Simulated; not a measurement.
# Li3Al: before and after

Theory: DFT PBE, scalar-relativistic, plane waves, PAW.

The start was the ReO3 type (Pm-3m, No. 221), relaxed within its symmetry. A cell of 8 atoms (2 times the primitive one) was then disturbed at random, relaxed without symmetry and relaxed once more on a fine mesh. For metals, differences of a few meV/atom aren't resolved.

Before:

```cif
data_structure
_symmetry_space_group_name_H-M 'Pm-3m'
_symmetry_Int_Tables_number 221
_cell_length_a 5.3203
_cell_length_b 5.3203
_cell_length_c 5.3203
_cell_angle_alpha 90.000
_cell_angle_beta 90.000
_cell_angle_gamma 90.000
_cell_volume 150.59
loop_
_atom_site_label
_atom_site_type_symbol
_atom_site_symmetry_multiplicity
_atom_site_Wyckoff_symbol
_atom_site_fract_x
_atom_site_fract_y
_atom_site_fract_z
_atom_site_occupancy
Li1 Li 3 d 0.50000 0.00000 0.00000 1
Al1 Al 1 a 0.00000 0.00000 0.00000 1
```

After:

```cif
data_structure
_symmetry_space_group_name_H-M 'C2/m'
_symmetry_Int_Tables_number 12
_cell_length_a 8.6837
_cell_length_b 4.4349
_cell_length_c 8.0898
_cell_angle_alpha 90.000
_cell_angle_beta 119.233
_cell_angle_gamma 90.000
_cell_volume 271.87
loop_
_atom_site_label
_atom_site_type_symbol
_atom_site_symmetry_multiplicity
_atom_site_Wyckoff_symbol
_atom_site_fract_x
_atom_site_fract_y
_atom_site_fract_z
_atom_site_occupancy
Li1 Li 4 i 0.12165 0.50000 0.94000 1
Li2 Li 4 i 0.12960 0.50000 0.43273 1
Li3 Li 4 i 0.86619 0.00000 0.30356 1
Al1 Al 4 i 0.38120 0.50000 0.81655 1
```

Is this a distortion of the same structure or a reconstruction, and what lowers the energy?

A reconstruction, from Pm-3m (No. 221) to C2/m (No. 12). Each Al has on average 11 Li contacts in place of 6, longer on average (2.66 → 2.90 Å); Li–Li bonds form, at 2.66 Å; Al–Al bonds form, at 2.66 Å.

What does it gain?

636 meV/atom, with the volume going from 37.65 to 16.99 Å³/atom. Against the elements the energy goes from 0.52 to -0.11 eV/atom.

Cost: 4 runs of about 8.3 core-minutes in all, on Arm Neoverse V1 (shared hosts).